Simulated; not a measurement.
in.yaml

```yaml
crystal:
  periodic: [false, false, false]
  atoms:
    - {symbol: H, position_ang: [-2.726719, 0.054876, 0.000000]}
    - {symbol: H, position_ang: [-1.432719, 0.054876, 0.000000]}
    - {symbol: Si, position_ang: [0.098281, 0.054876, 0.000000]}
    - {symbol: H, position_ang: [0.710461, -0.819409, 1.090012]}
    - {symbol: H, position_ang: [0.710461, -0.819409, -1.090012]}
basis:
  gaussian: {orbitals: cc-pVDZ}
magnetization: {spin_polarized: false}
correlation: {method: bccd_t, electrons: valence, diis_vectors: 4}
scf: {lower_state_search: off}
output: {forces: true}
```

```sh
$ dft run in.yaml --threads 1 --pin off --events-out ev --progress --plain --max-ram 2393MiB
```

Task: Roughly how long does this take on 1 thread of Intel Xeon 6975P-C, shared host, and how much host memory?

Result: 0.6 s wall and 0.14 GiB.

```
these checks for a lower state are left out or cut short: starts, cluster_reference, orbital_swaps, neighbouring_geometries, increment
357 factors; integrals over basis functions are off by at most 1.2e-3 eV
mean field evaluation 1: about -7919.2418 eV, gradient 8.4e0 eV
mean field evaluation 2: about -7919.2430 eV, gradient 8.4e0 eV
mean field evaluation 4: about -7919.6681 eV, gradient 4.6e-1 eV
mean field evaluation 8: about -7919.6697 eV, gradient 1.1e-4 eV
mean field -7919.66969834 eV, -291.0424932691 hartree, gradient 1.2e-6 eV, S^2 0.000000; 0 other end points of the search recorded, 0 dependent functions left out; unrestricted orbitals would lower it
5 core orbitals not correlated: weight in the atoms' cores, before any rotation towards them, 1.000 or more for the frozen orbitals, at most 0.000 for the correlated occupied ones
reference -7919.66969834 eV, -291.0424932691 hartree; 4, 4 occupied and 29, 29 virtual orbitals, 357 factors
second order -3.84594410 eV of doubles, -0.00000000 eV of singles
cycle   1  -4.61932692 eV  change   -7.7e-1 eV  update   1.1e-1
cycle   2  -5.09734722 eV  change   -4.8e-1 eV  update   6.3e-2
cycle   3  -5.17439493 eV  change   -7.7e-2 eV  update   3.1e-2
cycle   4  -5.16496688 eV  change    9.4e-3 eV  update   1.6e-2
cycle   5  -5.17306912 eV  change   -8.1e-3 eV  update   7.7e-3
cycle   6  -5.16896131 eV  change    4.1e-3 eV  update   3.2e-3
cycle   7  -5.16884126 eV  change    1.2e-4 eV  update   1.5e-3
cycle   8  -5.16937760 eV  change   -5.4e-4 eV  update   6.5e-4
cycle   9  -5.17003640 eV  change   -6.6e-4 eV  update   3.3e-4
cycle  10  -5.17021226 eV  change   -1.8e-4 eV  update   1.5e-4
cycle  11  -5.17028088 eV  change   -6.9e-5 eV  update   1.1e-4
cycle  12  -5.17034920 eV  change   -6.8e-5 eV  update   5.2e-5
cycle  13  -5.17035553 eV  change   -6.3e-6 eV  update   2.1e-5
cycle  14  -5.17036927 eV  change   -1.4e-5 eV  update   1.0e-5
cycle  15  -5.17037555 eV  change   -6.3e-6 eV  update   3.8e-6
cycle  16  -5.17037773 eV  change   -2.2e-6 eV  update   1.1e-6
perturbative correction -0.25027479 eV, -0.0091974289 hartree
the calculation of the forces begins
Total energy: -7925.09035086 eV, -291.2416985748 hartree
Atom 0 at    -2.726719     0.054876     0.000000 Å, force     0.612409    -0.355844    -0.000000 eV/Å
Atom 1 at    -1.432719     0.054876     0.000000 Å, force    -1.472103     0.528434    -0.000000 eV/Å
Atom 2 at     0.098281     0.054876     0.000000 Å, force     1.584499    -0.887178    -0.000000 eV/Å
Atom 3 at     0.710461    -0.819409     1.090012 Å, force    -0.362403     0.357294     0.227228 eV/Å
Atom 4 at     0.710461    -0.819409    -1.090012 Å, force    -0.362403     0.357294    -0.227228 eV/Å
Dipole moment:     0.042775     0.086956     0.000000 e Å
Checks for a lower state left out: starts, cluster_reference, orbital_swaps, neighbouring_geometries, increment
```

Forces (eV/Å):
```
H    0.612 -0.356  0.000
H   -1.472  0.528  0.000
Si   1.584 -0.887  0.000
H   -0.362  0.357  0.227
H   -0.362  0.357 -0.227
```
